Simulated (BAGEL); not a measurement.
# H2S2 (SMILES SS): CASPT2(14,10)/def2-TZVPP (density fitting with cc-pvqz-jkfit)

What is the vertical ionisation energy of H2S2 at CASPT2(14,10)/def2-TZVPP (density fitting with cc-pvqz-jkfit)? 

The results are computed with BAGEL 1.2.2.

7 further runs of the same task are left out: 7 set aside as unsound or not needed.

### 1 Starting point

H2S2: 4 atoms, total charge 0, spin state singlet. SMILES: `SS`. The coordinates come from a PBE0-D4/def2-TZVP relaxation.

Bond lengths: S1–S2 2.046 Å, S1–H3 1.347 Å, S2–H4 1.347 Å. Angles: S1–S2–H4 98.6°, S2–S1–H3 98.6°.

### 2 The energy at CASPT2(14,10)/def2-TZVPP (density fitting with cc-pvqz-jkfit)

calc.json reads:

```json
{ "bagel": [

{
  "title": "molecule",
  "basis": "tzvpp",
  "df_basis": "cc-pvqz-jkfit",
  "angstrom": true,
  "geometry": [
    { "atom": "S", "xyz": [       0.784480,      -0.789210,       0.166690 ] },
    { "atom": "S", "xyz": [       0.060220,       1.121560,       0.067360 ] },
    { "atom": "H", "xyz": [      -0.225420,      -1.352590,       0.856880 ] },
    { "atom": "H", "xyz": [      -0.619290,       1.020250,      -1.090950 ] }
  ]
},

{
  "title": "hf",
  "charge": 0
},

{
  "title": "casscf",
  "nstate": 1,
  "nact": 10,
  "nclosed": 10,
  "charge": 0,
  "maxiter": 200,
  "natocc": true
},

{
  "title": "print",
  "file": "orbitals.molden",
  "orbitals": true
},

{
  "title": "smith",
  "method": "caspt2",
  "ms": true,
  "xms": true,
  "sssr": true,
  "shift": 0.0,
  "ncore": 10
}

]}
```

Command:

```bash
BAGEL_NUM_THREADS=1 BAGEL calc.json > calc.out
```

The log of the run:

```text
* using 1 threads per process

  ===============================================================
  ===============================================================

  *** Geometry ***

  { "atom" : "S", "xyz" : [      1.482452,     -1.491391,      0.314998 ] },
  { "atom" : "S", "xyz" : [      0.113799,      2.119441,      0.127292 ] },
  { "atom" : "H", "xyz" : [     -0.425982,     -2.556025,      1.619269 ] },
  { "atom" : "H", "xyz" : [     -1.170288,      1.927993,     -2.061597 ] },

  Number of auxiliary basis functions:      398

  Since a DF basis is specified, we compute 2- and 3-index integrals:
    o Being stored without compression. Storage requirement is 0.040 GB

  Number of basis functions:      112
  Number of electrons      :       34

    * METHOD: MOLECULE                             0.18

  *** RHF ***

  === Nuclear Repulsion ===
    85.4431433822

      * DIIS with orbital gradients will be used.

  === RHF iteration (tzvpp) ===
      0       -796.21947677          0.00652685           0.07
      1       -796.24655784          0.00210420           0.06
      2       -796.24968703          0.00076080           0.07
      3       -796.25013823          0.00015660           0.07
      4       -796.25015994          0.00004193           0.06
      5       -796.25016231          0.00001543           0.06
      6       -796.25016264          0.00000580           0.07
      7       -796.25016271          0.00000269           0.06
      8       -796.25016272          0.00000083           0.06
      9       -796.25016272          0.00000024           0.07
     10       -796.25016272          0.00000009           0.06
     11       -796.25016272          0.00000003           0.06
     12       -796.25016272          0.00000001           0.06
     13       -796.25016272          0.00000000           0.07
    * SCF iteration converged.

    * Permanent dipole moment:
           (    0.459085,     0.180626,     0.127206) a.u.

    * METHOD: HF                                   1.04

  ---------------------------
      CASSCF calculation
  ---------------------------

    * nstate   :      1
    * nclosed  :     10
    * nact     :     10
    * nvirt    :     92
  === CASSCF iteration (tzvpp) ===

    * Using the second-order algorithm

      0  0      -796.26433193     9.96e-04      0.21

      1  0      -796.29806406     1.19e-03      0.61

      2  0      -796.30445998     2.49e-04      0.64

      3  0      -796.30467291     7.34e-05      0.63

      4  0      -796.30471489     4.18e-05      0.63

      5  0      -796.30473090     2.75e-05      0.63

      6  0      -796.30473749     1.81e-05      0.63

      7  0      -796.30474027     1.19e-05      0.63

      8  0      -796.30474144     7.77e-06      0.63

      9  0      -796.30474194     5.08e-06      0.62

     10  0      -796.30474216     3.32e-06      0.62

     11  0      -796.30474225     2.17e-06      0.63

     12  0      -796.30474229     1.42e-06      0.64

     13  0      -796.30474231     9.30e-07      0.64

     14  0      -796.30474231     6.09e-07      0.63

     15  0      -796.30474232     3.99e-07      0.63

     16  0      -796.30474232     2.61e-07      0.64

     17  0      -796.30474232     1.71e-07      0.63

     18  0      -796.30474232     1.12e-07      0.64

     19  0      -796.30474232     7.34e-08      0.64

     20  0      -796.30474232     4.81e-08      0.63

     21  0      -796.30474232     3.15e-08      0.62

     22  0      -796.30474232     2.07e-08      0.59

     23  0      -796.30474232     1.35e-08      0.60

     24  0      -796.30474232     8.86e-09      0.57

    * Second-order optimization converged. *

     guess   0:   closed 1111111...           open ..........

  === FCI iteration ===

      0  0      -796.24905635     2.27e-03      0.01
      1  0      -796.30062766     7.05e-04      0.01
      2  0      -796.30437921     2.11e-04      0.01
      3  0      -796.30469925     7.06e-05      0.01
      4  0      -796.30473602     2.82e-05      0.01
      5  0      -796.30474142     1.11e-05      0.01
      6  0      -796.30474217     4.39e-06      0.01
      7  0      -796.30474230     1.70e-06      0.01
      8  0      -796.30474232     7.00e-07      0.01
      9  0      -796.30474232     2.55e-07      0.01
     10  0      -796.30474232     8.49e-08      0.01
     11  0      -796.30474232     2.90e-08      0.01
     12  0      -796.30474232     1.04e-08      0.01
     13  0      -796.30474232     3.92e-09      0.01
     14  0      -796.30474232     1.44e-09      0.01
     15  0      -796.30474232     4.99e-10      0.01
     16  0      -796.30474232     1.80e-10      0.01
     17  0 *    -796.30474232     6.48e-11      0.01

     * ci vector, state   0, <S^2> = -0.0000
       2222222...    -0.9778287229
       222222.2..     0.1021776421
       22222.2.2.     0.0514309765
       2222.22..2     0.0508193356
       2222.22.2.     0.0503008788
       2222ab2.ab     0.0502506747
       2222ba2.ba     0.0502506747

    * METHOD: CASSCF                              15.54

    * METHOD: PRINT                                0.03

  === SMITH program ===

    * freezing 10 orbitals

    * Approximate memory requirement for SMITH calulation per MPI process:
      o Storage requirement for T-amplitude, lambda, and residual is 0.02 GB
      o Storage requirement for MO integrals is 0.01 GB
    * Calculating and saving rdm4f

    * Zeroth order energy : state  0       -8.5584059943

    * CASPT2 iteration is performed using redundant basis

      ---- iteration ----

        0    -0.31007292     0.00679687      0.53
        1    -0.31216634     0.00066688      0.71
        2    -0.31221047     0.00007483      0.70
        3    -0.31221074     0.00000733      0.71
        4    -0.31221075     0.00000095      0.72

      -------------------

    * CASPT2 energy : state  0     -796.6169530663
        reference weight              0.8884956277

    * METHOD: SMITH                               11.81

  ===============================================================
```

Run time: 29 s. Hardware: 1 thread of Arm Neoverse V1, shared host; peak memory 1.8 GiB.

### 3 The doublet cation

calc.json reads:

```json
{ "bagel" : [

{
  "title" : "molecule",
  "basis" : "tzvpp",
  "df_basis" : "cc-pvqz-jkfit",
  "angstrom" : true,
  "geometry" : [
    { "atom" : "S", "xyz" : [       0.784480,      -0.789210,       0.166690 ] },
    { "atom" : "S", "xyz" : [       0.060220,       1.121560,       0.067360 ] },
    { "atom" : "H", "xyz" : [      -0.225420,      -1.352590,       0.856880 ] },
    { "atom" : "H", "xyz" : [      -0.619290,       1.020250,      -1.090950 ] }
  ]
},

{ "title" : "hf", "charge" : 2 },

{ "title" : "casscf", "nstate" : 1, "nact" : 10, "nclosed" : 10, "charge" : 1, "nspin" : 1, "maxiter" : 200, "natocc" : true },

{ "title" : "print", "file" : "orbitals.molden", "orbitals" : true },

{ "title" : "smith", "method" : "caspt2", "ms" : true, "xms" : true, "sssr" : true, "shift" : 0.0, "ncore" : 10 }

]}
```

Command:

```bash
BAGEL_NUM_THREADS=1 BAGEL calc.json > calc.out
```

The log of the run:

```text
* using 1 threads per process

  ===============================================================
  ===============================================================

  *** Geometry ***

  { "atom" : "S", "xyz" : [      1.482452,     -1.491391,      0.314998 ] },
  { "atom" : "S", "xyz" : [      0.113799,      2.119441,      0.127292 ] },
  { "atom" : "H", "xyz" : [     -0.425982,     -2.556025,      1.619269 ] },
  { "atom" : "H", "xyz" : [     -1.170288,      1.927993,     -2.061597 ] },

  Number of auxiliary basis functions:      398

  Since a DF basis is specified, we compute 2- and 3-index integrals:
    o Being stored without compression. Storage requirement is 0.040 GB

  Number of basis functions:      112
  Number of electrons      :       34

    * METHOD: MOLECULE                             0.18

  *** RHF ***

  === Nuclear Repulsion ===
    85.4431433822

      * DIIS with orbital gradients will be used.

  === RHF iteration (tzvpp) ===
      0       -795.12749477          0.01245022           0.05
      1       -795.22496390          0.00426861           0.06
      2       -795.23313161          0.00127818           0.06
      3       -795.23467469          0.00048210           0.06
      4       -795.23508069          0.00020143           0.06
      5       -795.23516161          0.00007801           0.06
      6       -795.23517743          0.00002501           0.06
      7       -795.23517889          0.00001129           0.05
      8       -795.23517925          0.00000789           0.05
      9       -795.23517941          0.00000585           0.06
     10       -795.23517954          0.00000283           0.06
     11       -795.23517958          0.00000096           0.05
     12       -795.23517958          0.00000046           0.06
     13       -795.23517958          0.00000018           0.05
     14       -795.23517958          0.00000008           0.06
     15       -795.23517958          0.00000005           0.05
     16       -795.23517958          0.00000004           0.06
     17       -795.23517958          0.00000002           0.06
     18       -795.23517958          0.00000001           0.06
     19       -795.23517958          0.00000001           0.06
     20       -795.23517958          0.00000001           0.06
    * SCF iteration converged.

    * Permanent dipole moment:
           (    0.840008,     0.330489,     0.232761) a.u.

    * METHOD: HF                                   1.29

  ---------------------------
      CASSCF calculation
  ---------------------------

    * nstate   :      1
    * nclosed  :     10
    * nact     :     10
    * nvirt    :     92
  === CASSCF iteration (tzvpp) ===

    * Using the second-order algorithm

      0  0      -795.92589805     9.12e-03      0.68

      1  0      -795.96403867     1.20e-03      0.85

      2  0      -795.97168640     3.13e-04      0.82

      3  0      -795.97216767     1.08e-04      0.87

      4  0      -795.97227982     6.10e-05      0.88

      5  0      -795.97232154     3.99e-05      0.87

      6  0      -795.97233896     2.72e-05      0.82

      7  0      -795.97234687     1.96e-05      0.84

[... 59 lines of this table left out ...]

     38  0      -795.97479750     2.76e-08      0.84

     39  0      -795.97479750     1.83e-08      0.79

     40  0      -795.97479750     1.21e-08      0.80

     41  0      -795.97479750     8.03e-09      0.78

    * Second-order optimization converged. *

     guess   0:   closed 111111....           open ......1...

  === FCI iteration ===

      0  0      -795.90996191     1.80e-03      0.01
      1  0      -795.96856610     6.20e-04      0.01
      2  0      -795.97405198     2.10e-04      0.01
      3  0      -795.97466836     7.74e-05      0.01
      4  0      -795.97476727     3.71e-05      0.01
      5  0      -795.97479106     1.77e-05      0.01
      6  0      -795.97479587     7.66e-06      0.01
      7  0      -795.97479682     3.34e-06      0.01
      8  0      -795.97479702     1.76e-06      0.01
      9  0      -795.97479712     1.61e-06      0.02
     10  0      -795.97479722     2.02e-06      0.02
     11  0      -795.97479736     1.96e-06      0.02
     12  0      -795.97479745     1.42e-06      0.02
     13  0      -795.97479749     8.39e-07      0.02
     14  0      -795.97479750     4.21e-07      0.02
     15  0      -795.97479750     1.89e-07      0.02
     16  0      -795.97479750     8.38e-08      0.02
     17  0      -795.97479750     3.94e-08      0.02
     18  0      -795.97479750     1.84e-08      0.02
     19  0      -795.97479750     8.03e-09      0.02
    ** throwing out 1 trial vectors **
     20  0      -795.97479750     3.19e-09      0.02
    ** throwing out 1 trial vectors **
     21  0      -795.97479750     1.30e-09      0.02
    ** throwing out 1 trial vectors **
     22  0      -795.97479750     5.64e-10      0.02
    ** throwing out 1 trial vectors **
     23  0      -795.97479750     2.48e-10      0.02
    ** throwing out 1 trial vectors **
     24  0      -795.97479750     1.13e-10      0.02
    ** throwing out 1 trial vectors **
     25  0 *    -795.97479750     5.29e-11      0.01

     * ci vector, state   0, <S^2> = 0.7500
       222222a...    -0.9718740740
       22222.a2..    -0.1006931809
       222.22a.2.    -0.0954650755
       2222.2a..2    -0.0867134010

    * METHOD: CASSCF                              36.08

    * METHOD: PRINT                                0.03

  === SMITH program ===

    * freezing 10 orbitals

    * Approximate memory requirement for SMITH calulation per MPI process:
      o Storage requirement for T-amplitude, lambda, and residual is 0.02 GB
      o Storage requirement for MO integrals is 0.01 GB
    * Calculating and saving rdm4f

    * Zeroth order energy : state  0      -11.4548435624

    * CASPT2 iteration is performed using redundant basis

      ---- iteration ----

        0    -0.28091440     0.00564233      0.54
        1    -0.28242112     0.00048170      0.54
        2    -0.28244787     0.00005513      0.53
        3    -0.28244803     0.00000447      0.53
        4    -0.28244803     0.00000056      0.54

      -------------------

    * CASPT2 energy : state  0     -796.2572455306
        reference weight              0.8966043661

    * METHOD: SMITH                               12.59

  ===============================================================
```

Run time: 50 s. Hardware: 1 thread of Arm Neoverse V1, shared host; peak memory 3 GiB.

### 4 Outcome

At CASPT2(14,10)/def2-TZVPP (density fitting with cc-pvqz-jkfit), 10 core orbitals frozen:

| quantity | value |
| --- | --- |
| singlet H2S2: total energy | -796.61695 Eh |
| doublet cation: total energy | -796.25725 Eh |
| vertical ionisation energy (to the doublet cation) | 9.788 eV |

What this shows: The vertical ionisation energy comes to 9.79 eV (944 kJ/mol).
